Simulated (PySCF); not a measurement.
PySCF job for LiH, SMILES [LiH], PBE/def2-TZVPD. The structure is a stationary point at PBE0-D3(BJ)/def2-TZVPD.

```python
import numpy as np
from pyscf import gto, scf, dft, lo
from pyscf.data import radii
from pyscf.prop.polarizability import rks as pol

mol = gto.M(
    atom='''
    Li    0.00000000    0.00000000   -0.39905522
    H     0.00000000    0.00000000    1.19716565
    ''',
    basis='def2-TZVPD',
    charge=0,
    spin=0,
    symmetry=True,
    symmetry_subgroup='C2v',
    max_memory=1600,
    verbose=4,
)
mf = dft.RKS(mol, xc='pbe').density_fit(auxbasis='def2-universal-jkfit')
mf.grids.level = 3
mf.conv_tol = 1e-10
mf.max_cycle = 100
mf.kernel()
mf.analyze()

# [left out here: the lines that compute and print the populations, bond orders and multipoles]
```

Program output:

```
PySCF version 2.14.0

[INPUT] verbose = 4
[INPUT] num. atoms = 2
[INPUT] num. electrons = 4
[INPUT] charge = 0
[INPUT] spin (= nelec alpha-beta = 2S) = 0
[INPUT] symmetry True subgroup C2v
[INPUT] Mole.unit = angstrom
[INPUT] Symbol           X                Y                Z      unit          X                Y                Z       unit  Magmom
[INPUT]  1 Li     0.000000000000   0.000000000000  -0.399055220000 AA    0.000000000000   0.000000000000  -0.754105074378 Bohr   0.0
[INPUT]  2 H      0.000000000000   0.000000000000   1.197165650000 AA    0.000000000000   0.000000000000   2.262315204237 Bohr   0.0

nuclear repulsion = 0.99455636910699
point group symmetry = Coov, use subgroup C2v
symmetry origin: [ 0.00000000e+00  0.00000000e+00 -4.72431527e-09]
symmetry axis x: [1. 0. 0.]
symmetry axis y: [0. 1. 0.]
symmetry axis z: [0. 0. 1.]
num. orbitals of irrep A1 = 14
num. orbitals of irrep B1 = 6
num. orbitals of irrep B2 = 6
number of shells = 14
number of NR pGTOs = 34
number of NR cGTOs = 26
basis = def2-TZVPD
ecp = {}


[settings echo left out]
init E= -7.92627250915714
HOMO (A1) = -0.280822869729824  LUMO (A1) = -0.0829444389657312  gap/eV = 5.38455
cycle= 1 E= -8.01796796812063  delta_E= -0.0917  |g|= 0.218  |ddm|= 0.802
HOMO (A1) = -0.0924425222105953  LUMO (A1) = -0.0371946829234058  gap/eV = 1.50337
cycle= 2 E= -7.98216278681019  delta_E= 0.0358  |g|= 0.259  |ddm|= 0.838
HOMO (A1) = -0.181032432171122  LUMO (A1) = -0.0593186551287965  gap/eV = 3.31200
cycle= 3 E= -8.0445425641374  delta_E= -0.0624  |g|= 0.0409  |ddm|= 0.648
HOMO (A1) = -0.160898990574313  LUMO (A1) = -0.0573492723593356  gap/eV = 2.81773
cycle= 4 E= -8.04587275624481  delta_E= -0.00133  |g|= 0.00128  |ddm|= 0.0865
HOMO (A1) = -0.160607737130825  LUMO (A1) = -0.0581951756124572  gap/eV = 2.78679
cycle= 5 E= -8.04587408712702  delta_E= -1.33e-06  |g|= 0.000239  |ddm|= 0.00407
HOMO (A1) = -0.16069929924357  LUMO (A1) = -0.0582799176623028  gap/eV = 2.78697
cycle= 6 E= -8.04587411510832  delta_E= -2.8e-08  |g|= 5.66e-05  |ddm|= 0.000326
HOMO (A1) = -0.160707922812829  LUMO (A1) = -0.0582828086264831  gap/eV = 2.78713
cycle= 7 E= -8.04587411686407  delta_E= -1.76e-09  |g|= 7.93e-06  |ddm|= 7.28e-05
HOMO (A1) = -0.160710383726947  LUMO (A1) = -0.0582837259711679  gap/eV = 2.78717
cycle= 8 E= -8.04587411690828  delta_E= -4.42e-11  |g|= 2.53e-07  |ddm|= 1.57e-05
HOMO (A1) = -0.160710597331358  LUMO (A1) = -0.0582838862473436  gap/eV = 2.78717
Extra cycle  E= -8.04587411690828  delta_E= 3.55e-15  |g|= 2.65e-07  |ddm|= 1.44e-06
converged SCF energy = -8.04587411690828
**** SCF Summaries ****
Total Energy =                          -8.045874116908278
Nuclear Repulsion Energy =               0.994556369106990
One-electron Energy =                  -12.442766678157096
Two-electron Energy =                    3.402336192141828
Two-electron Coulomb Energy =            5.589082476995331
DFT Exchange-Correlation Energy =       -2.186746284853503
HOMO-LUMO gap [eV] =                     2.787172774066130
Wave-function symmetry = A1
occupancy for each irrep:     A1   B1   B2
                               2    0    0
**** MO energy ****
MO #1 (A1 #1), energy= -1.87073063124692 occ= 2
MO #2 (A1 #2), energy= -0.160710597331358 occ= 2
MO #3 (A1 #3), energy= -0.0582838862473436 occ= 0
MO #4 (B1 #1), energy= -0.0146989376312274 occ= 0
MO #5 (B2 #1), energy= -0.0146989376312273 occ= 0
MO #6 (A1 #4), energy= 0.0352435183566833 occ= 0
MO #7 (B1 #2), energy= 0.0604324515022423 occ= 0
MO #8 (B2 #2), energy= 0.0604324515022424 occ= 0
MO #9 (A1 #5), energy= 0.0683090179817418 occ= 0
MO #10 (A1 #6), energy= 0.131785597258608 occ= 0
MO #11 (B1 #3), energy= 0.183309036476532 occ= 0
MO #12 (B2 #3), energy= 0.183309036476533 occ= 0
MO #13 (A1 #7), energy= 0.218884921989279 occ= 0
MO #14 (B1 #4), energy= 0.500043748914795 occ= 0
MO #15 (B2 #4), energy= 0.500043748914794 occ= 0
MO #16 (A1 #8), energy= 0.507590946647955 occ= 0
MO #17 (A1 #9), energy= 0.618919278217001 occ= 0
MO #18 (A1 #10), energy= 1.27664530939063 occ= 0
MO #19 (B1 #5), energy= 1.62572998875556 occ= 0
MO #20 (B2 #5), energy= 1.62572998875556 occ= 0
MO #21 (A1 #11), energy= 1.80475337214615 occ= 0
MO #22 (A1 #12), energy= 2.54797115729653 occ= 0
MO #23 (B1 #6), energy= 5.70188207620117 occ= 0
MO #24 (B2 #6), energy= 5.70188207620116 occ= 0
MO #25 (A1 #13), energy= 5.82636023393343 occ= 0
MO #26 (A1 #14), energy= 13.8755171127938 occ= 0
 ** Mulliken pop on meta-lowdin orthogonal AOs  **
 ** Mulliken pop  **
pop of  0 Li 1s           1.99890
pop of  0 Li 2s           0.48707
pop of  0 Li 3s           0.00035
pop of  0 Li 4s           0.00003
pop of  0 Li 5s           0.00015
pop of  0 Li 2px          0.00000
pop of  0 Li 2py          0.00000
pop of  0 Li 2pz          0.03691
pop of  0 Li 3px          0.00000
pop of  0 Li 3py          0.00000
pop of  0 Li 3pz          0.00508
pop of  0 Li 4px          0.00000
pop of  0 Li 4py          0.00000
pop of  0 Li 4pz          0.00001
pop of  0 Li 5px          0.00000
pop of  0 Li 5py          0.00000
pop of  0 Li 5pz          0.00207
pop of  1 H 1s            1.44183
pop of  1 H 2s            0.01864
pop of  1 H 3s            0.00481
pop of  1 H 2px           0.00000
pop of  1 H 2py           0.00000
pop of  1 H 2pz           0.00409
pop of  1 H 3px           0.00000
pop of  1 H 3py           0.00000
pop of  1 H 3pz           0.00008
 [note: PySCF takes these on meta-Lowdin orbitals]
 ** Mulliken atomic charges  **
charge of    0Li =      0.46943
charge of    1H =     -0.46943
Dipole moment(X, Y, Z, Debye):  0.00000,  0.00000, -5.57815
Mulliken charges [ 0.5097 -0.5097] spin [0. 0.]
lowdin charges [ 0.3308 -0.3308] spin [0. 0.]
meta_lowdin charges [ 0.4694 -0.4694] spin [0. 0.]
IAO charges [ 0.5347 -0.5347] spin [0. 0.]
bond order Li1-H2: Mayer 0.741, Wiberg (Lowdin) 0.950
dipole / D [ 0.      0.     -5.5781] traceless quadrupole (Buckingham) / D A [[ 0.626   0.      0.    ]
 [ 0.      0.626   0.    ]
 [ 0.      0.     -1.2521]]
ESP charges [ 0.6342 -0.6342]
Isotropic polarizability 32.7235242547
Polarizability anisotropy 4.43387403591
```

The run converged.

Cost: roughly 1.2 core-seconds.
